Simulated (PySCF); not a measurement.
**C5H10 (SMILES C/C=C/CC) at 6 levels**

We compute a comparison of 6 runs (HF/3-21G, HF/def2-SVP, PBE/STO-3G, B3LYP/6-31G*, SVWN5/def2-TZVP) of C5H10. 

The calculation is run with PySCF 2.14.0.

## (1) The molecule

The species is C5H10 (15 atoms), meant as a singlet with charge 0. As SMILES, `C/C=C/CC`. Geometry: relaxed at GFN2-xTB. This is one conformer, not always the lowest.

Bond lengths: C1–C2 1.493 Å, C2–C3 1.322 Å, C3–C4 1.496 Å, C4–C5 1.528 Å, C1–H6 1.087 Å, C1–H7 1.090 Å, C1–H8 1.090 Å, C2–H9 1.083 Å, C3–H10 1.083 Å, C4–H11 1.095 Å, C4–H12 1.092 Å, C5–H13 1.088 Å, C5–H14 1.088 Å, C5–H15 1.088 Å. Some angles: C1–C2–C3 124.8°, C2–C3–C4 124.9°, C3–C4–C5 111.4°, C1–C2–H9 115.2°, C3–C2–H9 119.9°, C2–C1–H6 111.1°, C2–C1–H7 110.3°, C2–C1–H8 110.2°, C2–C3–H10 119.9°, C4–C3–H10 115.2°.

## (2) Energy and forces at HF/3-21G (run 1)

input.py

```python
# trans-2-pentene
from pyscf import gto, scf

mol = gto.Mole()
mol.atom = '''
C     -0.864920    -2.127420     1.142140
C      0.077310    -1.209260     0.436640
C     -0.283860    -0.142680    -0.256070
C      0.658780     0.777810    -0.965040
C      0.473880     2.224120    -0.507350
H     -1.891430    -1.781040     1.049190
H     -0.609560    -2.191720     2.199430
H     -0.795040    -3.132040     0.724930
H      1.125030    -1.474000     0.513930
H     -1.331430     0.121850    -0.332380
H      0.471460     0.721100    -2.042530
H      1.688570     0.462270    -0.786070
H     -0.542910     2.558680    -0.702370
H      1.160350     2.882590    -1.035130
H      0.663780     2.309750     0.560680
'''
mol.basis = '3-21g'
mol.verbose = 3
mol.max_memory = 1860
mol.build()

hf = scf.RHF(mol)
hf.conv_tol = 1e-10
hf.kernel()
if not hf.converged:
    hf = hf.newton().run(hf.mo_coeff, hf.mo_occ)

energy = hf.e_tot
print(f'total energy: {energy:.8f} hartree')
grad = hf.nuc_grad_method().kernel()
hf.analyze()
```

Started as:

```bash
OMP_NUM_THREADS=1 python input.py
```

The program printed:

```text
converged SCF energy = -194.064723492636
[... 14 lines left out ...]
MO #5   energy= -11.1519123625554  occ= 2
[... 5 lines left out ...]
MO #11  energy= -0.627841967623887 occ= 2
[... 5 lines left out ...]
MO #17  energy= -0.503618518325215 occ= 2
[... 5 lines left out ...]
MO #23  energy= 0.288216419557773  occ= 0
[... 5 lines left out ...]
MO #29  energy= 0.368811226483641  occ= 0
[... 5 lines left out ...]
MO #35  energy= 0.673437875354598  occ= 0
[... 5 lines left out ...]
MO #41  energy= 1.01366441599321   occ= 0
[... 5 lines left out ...]
MO #47  energy= 1.21788766151418   occ= 0
[... 5 lines left out ...]
MO #53  energy= 1.36812781250269   occ= 0
[... 5 lines left out ...]
MO #59  energy= 1.54892591557798   occ= 0
[... 5 lines left out ...]
MO #65  energy= 2.43879492411221   occ= 0
[... 16 lines left out ...]
Dipole moment(X, Y, Z, Debye):  0.02125, -0.02645,  0.02253
```

Run time: 5.7 s. Hardware: 1 thread of Intel Xeon at 2.70GHz, shared host; peak memory 0.14 GiB.

## (3) Energy and forces at HF/def2-SVP (run 2)

calc.py

```python
import pyscf.grad
from pyscf import gto

mol = gto.M(
    atom='''
C       -0.864920      -2.127420       1.142140
C        0.077310      -1.209260       0.436640
C       -0.283860      -0.142680      -0.256070
C        0.658780       0.777810      -0.965040
C        0.473880       2.224120      -0.507350
H       -1.891430      -1.781040       1.049190
H       -0.609560      -2.191720       2.199430
H       -0.795040      -3.132040       0.724930
H        1.125030      -1.474000       0.513930
H       -1.331430       0.121850      -0.332380
H        0.471460       0.721100      -2.042530
H        1.688570       0.462270      -0.786070
H       -0.542910       2.558680      -0.702370
H        1.160350       2.882590      -1.035130
H        0.663780       2.309750       0.560680
''',
    verbose=4,
    charge=0,
    max_memory=1860,
    basis='def2-svp',
)

mf = mol.RHF()
mf.conv_tol = 1e-10
mf.kernel()
if not mf.converged:
    mf = mf.newton().run(mf.mo_coeff, mf.mo_occ)

etot = mf.e_tot
print('E(%s) = %.9f' % ('HF', etot))
grad = mf.Gradients().kernel()
mf.analyze()
```

Started as:

```bash
OMP_NUM_THREADS=1 python calc.py
```

The program printed:

```text
PySCF version 2.14.0

[... 87 lines left out ...]
Two-electron Coulomb Energy =          262.306050906046210
[... 12 lines left out ...]
MO #10  energy= -0.742183164091479 occ= 2
[... 10 lines left out ...]
MO #21  energy= 0.176067497512207  occ= 0
[... 10 lines left out ...]
MO #32  energy= 0.382606126054519  occ= 0
[... 10 lines left out ...]
MO #43  energy= 0.754542846881844  occ= 0
[... 10 lines left out ...]
MO #54  energy= 0.939023697391601  occ= 0
[... 10 lines left out ...]
MO #65  energy= 1.35427238916033   occ= 0
[... 10 lines left out ...]
MO #76  energy= 1.95320567507238   occ= 0
[... 10 lines left out ...]
MO #87  energy= 2.15878683458902   occ= 0
[... 10 lines left out ...]
MO #98  energy= 2.56906788225391   occ= 0
[... 10 lines left out ...]
MO #109 energy= 2.99839283911497   occ= 0
[... 10 lines left out ...]
MO #120 energy= 3.67430329918085   occ= 0
[... 99 lines left out ...]
pop of  10 H 2px          0.00007
pop of  10 H 2py          0.00004
pop of  10 H 2pz          0.00171
pop of  11 H 1s           0.91938
pop of  11 H 2s           0.00762
pop of  11 H 2px          0.00161
pop of  11 H 2py          0.00017
pop of  11 H 2pz          0.00005
pop of  12 H 1s           0.91710
pop of  12 H 2s           0.00737
pop of  12 H 2px          0.00146
pop of  12 H 2py          0.00027
pop of  12 H 2pz          0.00006
pop of  13 H 1s           0.91424
pop of  13 H 2s           0.00761
pop of  13 H 2px          0.00067
pop of  13 H 2py          0.00072
pop of  13 H 2pz          0.00037
pop of  14 H 1s           0.91252
pop of  14 H 2s           0.00807
pop of  14 H 2px          0.00006
pop of  14 H 2py          0.00004
pop of  14 H 2pz          0.00166
 ** Mulliken atomic charges  **
charge of    0C =     -0.23663
charge of    1C =     -0.08766
charge of    2C =     -0.09615
charge of    3C =     -0.11984
charge of    4C =     -0.23147
charge of    5H =      0.08139
charge of    6H =      0.08393
charge of    7H =      0.08463
charge of    8H =      0.07590
charge of    9H =      0.07333
charge of   10H =      0.07360
charge of   11H =      0.07117
charge of   12H =      0.07374
charge of   13H =      0.07639
charge of   14H =      0.07765
Dipole moment(X, Y, Z, Debye):  0.02684, -0.04352,  0.01008
```

Run time: 15 s. Hardware: 1 thread of Intel Xeon at 2.70GHz, shared host; peak memory 0.32 GiB.

Runs 3 to 5 aren't shown in full; the table further down has their settings and results.

## (4) Energy and forces at SVWN5/def2-TZVP (run 6)

input.py

```python
from pyscf import gto, dft

mol = gto.M(
    atom='''
C     -0.864920    -2.127420     1.142140
C      0.077310    -1.209260     0.436640
C     -0.283860    -0.142680    -0.256070
C      0.658780     0.777810    -0.965040
C      0.473880     2.224120    -0.507350
H     -1.891430    -1.781040     1.049190
H     -0.609560    -2.191720     2.199430
H     -0.795040    -3.132040     0.724930
H      1.125030    -1.474000     0.513930
H     -1.331430     0.121850    -0.332380
H      0.471460     0.721100    -2.042530
H      1.688570     0.462270    -0.786070
H     -0.542910     2.558680    -0.702370
H      1.160350     2.882590    -1.035130
H      0.663780     2.309750     0.560680
''',
    verbose=4,
    basis='def2-tzvp',
    spin=0,
    charge=0,
    max_memory=1860,
)

calc0 = dft.RKS(mol, xc='svwn')
calc0.grids.level = 5
calc0.conv_tol = 1e-10
calc0.kernel()
if not calc0.converged:
    calc0 = calc0.newton().run(calc0.mo_coeff, calc0.mo_occ)

etot = calc0.e_tot
print('E(%s) = %.9f' % ('SVWN5', etot))
grad = calc0.nuc_grad_method().kernel()
calc0.analyze()
```

Started as:

```bash
OMP_NUM_THREADS=1 python input.py
```

The program printed:

```text
PySCF version 2.14.0

[... 115 lines left out ...]
MO #6   energy= -0.729967071876171 occ= 2
[... 18 lines left out ...]
MO #25  energy= 0.0670320263554299 occ= 0
[... 18 lines left out ...]
MO #44  energy= 0.313489823787463  occ= 0
[... 18 lines left out ...]
MO #63  energy= 0.577218200972055  occ= 0
[... 18 lines left out ...]
MO #82  energy= 1.07018022626786   occ= 0
[... 18 lines left out ...]
MO #101 energy= 1.51267860623924   occ= 0
[... 18 lines left out ...]
MO #120 energy= 2.10200475796017   occ= 0
[... 18 lines left out ...]
MO #139 energy= 2.52662330345467   occ= 0
[... 18 lines left out ...]
MO #158 energy= 3.00129753558421   occ= 0
[... 18 lines left out ...]
MO #177 energy= 3.46064404293386   occ= 0
[... 18 lines left out ...]
MO #196 energy= 4.25923487094496   occ= 0
[... 18 lines left out ...]
MO #215 energy= 22.765170547884    occ= 0
[... 194 lines left out ...]
pop of  11 H 2s           0.00329
pop of  11 H 3s           0.00202
pop of  11 H 2px          0.00045
pop of  11 H 2py          0.00012
pop of  11 H 2pz          0.00005
pop of  12 H 1s           0.87012
pop of  12 H 2s           0.00309
pop of  12 H 3s           0.00201
pop of  12 H 2px          0.00039
pop of  12 H 2py          0.00013
pop of  12 H 2pz          0.00007
pop of  13 H 1s           0.86642
pop of  13 H 2s           0.00327
pop of  13 H 3s           0.00199
pop of  13 H 2px          0.00022
pop of  13 H 2py          0.00024
pop of  13 H 2pz          0.00014
pop of  14 H 1s           0.86603
pop of  14 H 2s           0.00344
pop of  14 H 3s           0.00208
pop of  14 H 2px          0.00006
pop of  14 H 2py          0.00007
pop of  14 H 2pz          0.00044
 ** Mulliken atomic charges  **
charge of    0C =     -0.38732
charge of    1C =     -0.13041
charge of    2C =     -0.13812
charge of    3C =     -0.22074
charge of    4C =     -0.38176
charge of    5H =      0.12965
charge of    6H =      0.13714
charge of    7H =      0.13794
charge of    8H =      0.11586
charge of    9H =      0.11226
charge of   10H =      0.12645
charge of   11H =      0.11926
charge of   12H =      0.12419
charge of   13H =      0.12773
charge of   14H =      0.12788
Dipole moment(X, Y, Z, Debye):  0.03660, -0.06384,  0.00155
```

It took 4.5 min on 1 thread of Intel Xeon at 2.70GHz, shared host; peak memory 0.82 GiB.

## (5) The series

| run | level | integration grid | Cartesian functions | energy (Eh) | dipole moment (D) | HOMO energy (eV) | LUMO energy (eV) | wall time |
| --- | --- | --- | --- | --- | --- | --- | --- | --- |
| 1 | HF/3-21G | – | no | -194.064723 | 0.04 | -9.28 | 5.37 | 5.7 s |
| 2 | HF/def2-SVP | – | no | -195.007272 | 0.05 | -9.37 | 4.79 | 15 s |
| 3 | PBE/STO-3G | 5 | no | -193.892458 | 0.02 | -3.98 | 2.71 | 20 s |
| 4 | B3LYP/6-31G* (spherical functions) | 5 | no | -196.535338 | 0.05 | -6.41 | 1.04 | 47 s |
| 5 | B3LYP/6-31G* (Cartesian functions) | 5 | yes | -196.539080 | 0.05 | -6.41 | 1.04 | 46 s |
| 6 | SVWN5/def2-TZVP | 5 | no | -194.732292 | 0.07 | -5.96 | -0.55 | 4.5 min |

## (6) Summary of results

```
                       quantity          value
            run 6: total energy  -194.73229 Eh
           run 6: dipole moment         0.07 D
             run 6: HOMO energy       -5.96 eV
             run 6: LUMO energy       -0.55 eV
           run 6: HOMO–LUMO gap        5.41 eV
run 6: largest force on an atom     1.090 eV/Å
```

The dipole moment runs from 0.02 D (PBE/STO-3G) to 0.07 D (SVWN5/def2-TZVP). The two ends differ in method and basis. The HOMO–LUMO gap runs from 5.41 eV (SVWN5/def2-TZVP) to 14.65 eV (HF/3-21G). Totals of different functionals can't be ranked against each other. In run 3 the basis is minimal, so dipoles, gaps and forces are rough. All runs together took 6.7 min, the longest 4.5 min.
